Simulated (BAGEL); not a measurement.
**CH6BO− (SMILES [BH3-]OC): a chain of runs**

Wanted: a single-point energy (CASPT2(4,4)/ANO-RCC-MB), then the energy (CASPT2(4,4)/ANO-RCC-VDZ), then the energy (CASPT2(4,4)/ANO-RCC-VDZP) of CH6BO−. 

The results are computed with BAGEL 1.2.2.

1 further run of the same task is left out (set aside as unsound or not needed).

## (1) The structure to begin with

The species is CH6BO− (9 atoms), meant as a singlet with charge -1. As SMILES, `[BH3-]OC`. Geometry: relaxed at GFN2-xTB.

Bond lengths: B1–O2 1.521 Å, O2–C3 1.363 Å, B1–H4 1.235 Å, B1–H5 1.212 Å, B1–H6 1.235 Å, C3–H7 1.111 Å, C3–H8 1.105 Å, C3–H9 1.111 Å. Some angles: B1–O2–C3 113.1°, O2–B1–H4 110.1°, O2–B1–H5 106.6°, O2–B1–H6 110.0°, O2–C3–H7 112.8°, O2–C3–H8 109.6°, O2–C3–H9 112.8°, H4–B1–H5 110.7°, H4–B1–H6 108.7°, H5–B1–H6 110.7°.

## (2) The energy at CASPT2(4,4)/ANO-RCC-MB (DKH2, density fitting with tzvpp-jkfit, property excitation energy, 2 states averaged) (run 1)

File input.json:

```json
{ "bagel": [

{
  "title": "molecule",
  "basis": "ano-rcc-mb.json",
  "df_basis": "tzvpp-jkfit",
  "angstrom": true,
  "dkh": true,
  "geometry": [
    { "atom": "B", "xyz": [   -0.335190,    0.879340,   -0.769230 ] },
    { "atom": "O", "xyz": [    0.511340,   -0.369660,   -0.577090 ] },
    { "atom": "C", "xyz": [    0.396370,   -0.907230,    0.670070 ] },
    { "atom": "H", "xyz": [   -1.527600,    0.615420,   -0.587660 ] },
    { "atom": "H", "xyz": [   -0.147440,    1.253920,   -1.906420 ] },
    { "atom": "H", "xyz": [    0.005640,    1.749480,    0.038690 ] },
    { "atom": "H", "xyz": [   -0.642260,   -1.221920,    0.908580 ] },
    { "atom": "H", "xyz": [    1.043530,   -1.799720,    0.750960 ] },
    { "atom": "H", "xyz": [    0.695610,   -0.199630,    1.472080 ] }
  ]
},
{
  "title": "hf",
  "charge": -1
},
{
  "title": "casscf",
  "nstate": 2,
  "nact": 4,
  "nclosed": 11,
  "charge": -1,
  "maxiter": 200,
  "natocc": true
},
{
  "title": "print",
  "file": "orbitals.molden",
  "orbitals": true
},
{
  "title": "smith",
  "method": "caspt2",
  "ms": true,
  "xms": true,
  "sssr": true,
  "shift": 0.2,
  "shift_imag": true,
  "ncore": 3
}

]}
```

The basis set ANO-RCC-MB is read from a file made from the Basis Set Exchange's data (not shown).

The run is started by

```
$ BAGEL_NUM_THREADS=1 BAGEL input.json > input.out
```

The program printed:

```text
* using 1 threads per process

  ===============================================================
  ===============================================================

  *** Geometry ***

  { "atom" : "B", "xyz" : [     -0.633417,      1.661712,     -1.453634 ] },
  { "atom" : "O", "xyz" : [      0.966293,     -0.698556,     -1.090542 ] },
  { "atom" : "C", "xyz" : [      0.749031,     -1.714416,      1.266249 ] },
[... 5 lines of this table left out ...]
  { "atom" : "H", "xyz" : [      1.314512,     -0.377246,      2.781828 ] },

  Number of auxiliary basis functions:      335

  Since a DF basis is specified, we compute 2- and 3-index integrals:
    o Being stored without compression. Storage requirement is 0.001 GB

  Number of basis functions:       21
  Number of electrons      :       25

    * METHOD: MOLECULE                             0.10

  *** RHF ***

  === Nuclear Repulsion ===
    75.1595169084

      * DIIS with orbital gradients will be used.

[... 6 lines left out ...]
    * SCF iteration converged.
[... 1 line left out ...]
    * Permanent dipole moment:
[... 22 lines left out ...]
    * Second-order optimization converged. *
[... 12 lines left out ...]
     * ci vector, state   0, <S^2> = 0.0000
[... 3 lines left out ...]
     * ci vector, state   1, <S^2> = 0.0000
[... 40 lines left out ...]
    * Zeroth order energy : state  0       -1.0766348852
    * Zeroth order energy : state  1       -0.4003308711
[... 4 lines left out ...]
       #      aibj      arbs      arbi      airj      risj      airs      arst      rist         Etot      error   time
[... 2 lines left out ...]
       0  -0.05963  -0.00110  -0.00560  -0.00565  -0.00816  -0.01270  -0.00397  -0.01089   -0.1076949  0.0027692   0.01
       1  -0.05971  -0.00111  -0.00562  -0.00567  -0.00819  -0.01278  -0.00400  -0.01094   -0.1080236  0.0001994   0.00
       2  -0.05972  -0.00111  -0.00562  -0.00567  -0.00819  -0.01278  -0.00400  -0.01094   -0.1080260  0.0000183   0.00
[... 7 lines of this table left out ...]
       4  -0.05964  -0.00069  -0.00499  -0.00806  -0.00418  -0.02008  -0.00391  -0.01445   -0.1160052  0.0000008   0.01

      ------------------------------------------------------------------------------------------------------------------

    * CASPT2 energy : state  0     -140.9567456313
        w/o shift correction       -140.9558795239
        reference weight              0.9550382411

    * CASPT2 energy : state  1     -140.5471672023
        w/o shift correction       -140.5454685902
        reference weight              0.9422135358

    * MS-CASPT2 Heff
           -140.9567456313       -0.0000557317
             -0.0000557317     -140.5471672023

    * MS-CASPT2 rotation matrix
             -0.9999999907        0.0001360710
             -0.0001360710       -0.9999999907

    * XMS-CASPT2 rotation matrix
              0.9999999979       -0.0000645549
              0.0000645549        0.9999999979

    * MS-CASPT2 energy : state  0     -140.9567456389
    * MS-CASPT2 energy : state  1     -140.5471671947

    * METHOD: SMITH                                0.14

  ===============================================================
```

Run time: 1.5 s. Hardware: 1 thread of Arm Neoverse V2, shared host; peak memory 0.083 GiB.

## (3) A single-point energy at CASPT2(4,4)/ANO-RCC-VDZ (DKH2, density fitting with tzvpp-jkfit, property excitation energy, 2 states averaged) (run 2)

File input.json:

```json
{ "bagel": [

{
  "title": "molecule",
  "basis": "ano-rcc-vdz.json",
  "df_basis": "tzvpp-jkfit",
  "angstrom": true,
  "dkh": true,
  "geometry": [
    { "atom": "B", "xyz": [      -0.335190,       0.879340,      -0.769230 ] },
    { "atom": "O", "xyz": [       0.511340,      -0.369660,      -0.577090 ] },
    { "atom": "C", "xyz": [       0.396370,      -0.907230,       0.670070 ] },
    { "atom": "H", "xyz": [      -1.527600,       0.615420,      -0.587660 ] },
    { "atom": "H", "xyz": [      -0.147440,       1.253920,      -1.906420 ] },
    { "atom": "H", "xyz": [       0.005640,       1.749480,       0.038690 ] },
    { "atom": "H", "xyz": [      -0.642260,      -1.221920,       0.908580 ] },
    { "atom": "H", "xyz": [       1.043530,      -1.799720,       0.750960 ] },
    { "atom": "H", "xyz": [       0.695610,      -0.199630,       1.472080 ] }
  ]
},

{
  "title": "hf",
  "charge": -1
},

{
  "title": "casscf",
  "nstate": 2,
  "nact": 4,
  "nclosed": 11,
  "charge": -1,
  "maxiter": 200,
  "natocc": true
},

{
  "title": "print",
  "file": "orbitals.molden",
  "orbitals": true
},

{
  "title": "smith",
  "method": "caspt2",
  "ms": true,
  "xms": true,
  "sssr": true,
  "shift": 0.2,
  "shift_imag": true,
  "ncore": 3
}

]}
```

The basis set ANO-RCC-VDZ is read from a file made from the Basis Set Exchange's data (not shown).

The run is started by

```
$ BAGEL_NUM_THREADS=1 BAGEL input.json > input.out
```

The program printed:

```text
* using 1 threads per process

  ===============================================================
  ===============================================================

  *** Geometry ***

  { "atom" : "B", "xyz" : [     -0.633417,      1.661712,     -1.453634 ] },
  { "atom" : "O", "xyz" : [      0.966293,     -0.698556,     -1.090542 ] },
  { "atom" : "C", "xyz" : [      0.749031,     -1.714416,      1.266249 ] },
[... 5 lines of this table left out ...]
  { "atom" : "H", "xyz" : [      1.314512,     -0.377246,      2.781828 ] },

  Number of auxiliary basis functions:      335

  Since a DF basis is specified, we compute 2- and 3-index integrals:
    o Being stored without compression. Storage requirement is 0.004 GB

  Number of basis functions:       39
  Number of electrons      :       25

    * METHOD: MOLECULE                             0.11

  *** RHF ***

  === Nuclear Repulsion ===
    75.1595169084

      * DIIS with orbital gradients will be used.

[... 6 lines left out ...]
    * SCF iteration converged.
[... 1 line left out ...]
    * Permanent dipole moment:
[... 22 lines left out ...]
    * Second-order optimization converged. *
[... 12 lines left out ...]
     * ci vector, state   0, <S^2> = 0.0000
[... 5 lines left out ...]
     * ci vector, state   1, <S^2> = -0.0000
[... 40 lines left out ...]
    * Zeroth order energy : state  0       -1.4480077694
    * Zeroth order energy : state  1       -1.0822827220
[... 4 lines left out ...]
       #      aibj      arbs      arbi      airj      risj      airs      arst      rist         Etot      error   time
[... 2 lines left out ...]
       0  -0.13916  -0.01119  -0.05280  -0.00820  -0.00154  -0.04064  -0.01759  -0.00162   -0.2727301  0.0036606   0.02
       1  -0.13947  -0.01126  -0.05308  -0.00829  -0.00159  -0.04124  -0.01791  -0.00167   -0.2745039  0.0005183   0.01
       2  -0.13950  -0.01126  -0.05307  -0.00828  -0.00159  -0.04126  -0.01793  -0.00167   -0.2745541  0.0000844   0.01
[... 9 lines of this table left out ...]
       5  -0.13945  -0.00363  -0.04247  -0.02207  -0.00156  -0.05026  -0.01632  -0.00729   -0.2830515  0.0000008   0.01

      ------------------------------------------------------------------------------------------------------------------

    * CASPT2 energy : state  0     -141.2367115005
        w/o shift correction       -141.2341753622
        reference weight              0.8951083997

    * CASPT2 energy : state  1     -141.0698361668
        w/o shift correction       -141.0662205925
        reference weight              0.8802000010

    * MS-CASPT2 Heff
           -141.2367115005        0.0000389328
              0.0000389328     -141.0698361668

    * MS-CASPT2 rotation matrix
             -0.9999999728       -0.0002333049
              0.0002333049       -0.9999999728

    * XMS-CASPT2 rotation matrix
              0.9999999994       -0.0000358992
              0.0000358992        0.9999999994

    * MS-CASPT2 energy : state  0     -141.2367115096
    * MS-CASPT2 energy : state  1     -141.0698361578

    * METHOD: SMITH                                0.28

  ===============================================================
```

Wall time 2 s (1 thread of Arm Neoverse V2, shared host); peak memory 0.084 GiB.

## (4) A single-point energy at CASPT2(4,4)/ANO-RCC-VDZP (DKH2, density fitting with tzvpp-jkfit, property excitation energy, 2 states averaged) (run 3)

File input.json:

```json
{ "bagel" : [

{
  "title" : "molecule",
  "basis" : "ano-rcc-vdzp.json",
  "df_basis" : "tzvpp-jkfit",
  "angstrom" : true,
  "dkh" : true,
  "geometry" : [
    { "atom" : "B", "xyz" : [   -0.335190,    0.879340,   -0.769230 ] },
    { "atom" : "O", "xyz" : [    0.511340,   -0.369660,   -0.577090 ] },
    { "atom" : "C", "xyz" : [    0.396370,   -0.907230,    0.670070 ] },
    { "atom" : "H", "xyz" : [   -1.527600,    0.615420,   -0.587660 ] },
    { "atom" : "H", "xyz" : [   -0.147440,    1.253920,   -1.906420 ] },
    { "atom" : "H", "xyz" : [    0.005640,    1.749480,    0.038690 ] },
    { "atom" : "H", "xyz" : [   -0.642260,   -1.221920,    0.908580 ] },
    { "atom" : "H", "xyz" : [    1.043530,   -1.799720,    0.750960 ] },
    { "atom" : "H", "xyz" : [    0.695610,   -0.199630,    1.472080 ] }
  ]
},
{ "title" : "hf", "charge" : -1 },
{ "title" : "casscf", "nstate" : 2, "nact" : 4, "nclosed" : 11, "charge" : -1, "maxiter" : 200, "natocc" : true },
{ "title" : "print", "file" : "orbitals.molden", "orbitals" : true },
{ "title" : "smith", "method" : "caspt2", "ms" : true, "xms" : true, "sssr" : true, "shift" : 0.2, "shift_imag" : true, "ncore" : 3 }

]}
```

The basis set ANO-RCC-VDZP is read from a file made from the Basis Set Exchange's data (not shown).

The run is started by

```
$ BAGEL_NUM_THREADS=1 BAGEL input.json > input.out
```

The program printed:

```text
* using 1 threads per process

  ===============================================================
  ===============================================================

  *** Geometry ***

  { "atom" : "B", "xyz" : [     -0.633417,      1.661712,     -1.453634 ] },
  { "atom" : "O", "xyz" : [      0.966293,     -0.698556,     -1.090542 ] },
  { "atom" : "C", "xyz" : [      0.749031,     -1.714416,      1.266249 ] },
[... 5 lines of this table left out ...]
  { "atom" : "H", "xyz" : [      1.314512,     -0.377246,      2.781828 ] },

  Number of auxiliary basis functions:      335

  Since a DF basis is specified, we compute 2- and 3-index integrals:
    o Being stored without compression. Storage requirement is 0.014 GB

  Number of basis functions:       72
  Number of electrons      :       25

    * METHOD: MOLECULE                             0.22

  *** RHF ***

  === Nuclear Repulsion ===
    75.1595169084

      * DIIS with orbital gradients will be used.

[... 6 lines left out ...]
    * SCF iteration converged.
[... 1 line left out ...]
    * Permanent dipole moment:
[... 22 lines left out ...]
    * Second-order optimization converged. *
[... 12 lines left out ...]
     * ci vector, state   0, <S^2> = -0.0000
[... 5 lines left out ...]
     * ci vector, state   1, <S^2> = -0.0000
[... 38 lines left out ...]
    * Zeroth order energy : state  0       -1.5061685700
    * Zeroth order energy : state  1       -1.1461641755
[... 4 lines left out ...]
       #      aibj      arbs      arbi      airj      risj      airs      arst      rist         Etot      error   time
[... 2 lines left out ...]
       0  -0.24198  -0.03052  -0.10581  -0.01440  -0.00123  -0.04766  -0.01887  -0.00145   -0.4619234  0.0034572   0.07
       1  -0.24243  -0.03071  -0.10629  -0.01463  -0.00131  -0.04862  -0.01934  -0.00151   -0.4648451  0.0005813   0.05
       2  -0.24247  -0.03071  -0.10628  -0.01464  -0.00131  -0.04867  -0.01936  -0.00151   -0.4649561  0.0001078   0.05
[... 10 lines of this table left out ...]
       6  -0.24240  -0.01442  -0.08419  -0.03622  -0.00145  -0.06327  -0.01713  -0.00724   -0.4663181  0.0000003   0.05

      ------------------------------------------------------------------------------------------------------------------

    * CASPT2 energy : state  0     -141.5004470429
        w/o shift correction       -141.4973999166
        reference weight              0.8584956972

    * CASPT2 energy : state  1     -141.3280464779
        w/o shift correction       -141.3238493618
        reference weight              0.8438805057

    * MS-CASPT2 Heff
           -141.5004470429       -0.0000233936
             -0.0000233936     -141.3280464779

    * MS-CASPT2 rotation matrix
             -0.9999999908        0.0001356931
             -0.0001356931       -0.9999999908

    * XMS-CASPT2 rotation matrix
              0.9999999982        0.0000597258
             -0.0000597258        0.9999999982

    * MS-CASPT2 energy : state  0     -141.5004470460
    * MS-CASPT2 energy : state  1     -141.3280464747

    * METHOD: SMITH                                1.04

  ===============================================================
```

Run time: 5.4 s. Hardware: 1 thread of Arm Neoverse V2, shared host; peak memory 0.17 GiB.

## (5) Results

| quantity | value |
| --- | --- |
| run 1, CASPT2(4,4)/ANO-RCC-MB: energy of the lowest of 2 roots | -140.95675 Eh |
| run 1, CASPT2(4,4)/ANO-RCC-MB: lowest excitation energy within this active space | 11.15 eV |
| run 2, CASPT2(4,4)/ANO-RCC-VDZ: energy of the lowest of 2 roots | -141.23671 Eh |
| run 2, CASPT2(4,4)/ANO-RCC-VDZ: lowest excitation energy within this active space | 4.54 eV |
| run 3, CASPT2(4,4)/ANO-RCC-VDZP: energy of the lowest of 2 roots | -141.50045 Eh |
| run 3, CASPT2(4,4)/ANO-RCC-VDZP: lowest excitation energy within this active space | 4.69 eV |

**Reading.** The orbitals (run 1, CASPT2(4,4)/ANO-RCC-MB) are averaged over several states, so each root lies above its own optimum (it can stand above Hartree-Fock), and forces and dipoles share that bias. Excitation energies in a minimal basis are rough. The orbitals (run 2, CASPT2(4,4)/ANO-RCC-VDZ) are averaged over several states, so each root lies above its own optimum (it can stand above Hartree-Fock), and forces and dipoles share that bias. For an anion, states without diffuse functions may be basis-held continuum. The orbitals (run 3, CASPT2(4,4)/ANO-RCC-VDZP) are averaged over several states, so each root lies above its own optimum (it can stand above Hartree-Fock), and forces and dipoles share that bias.
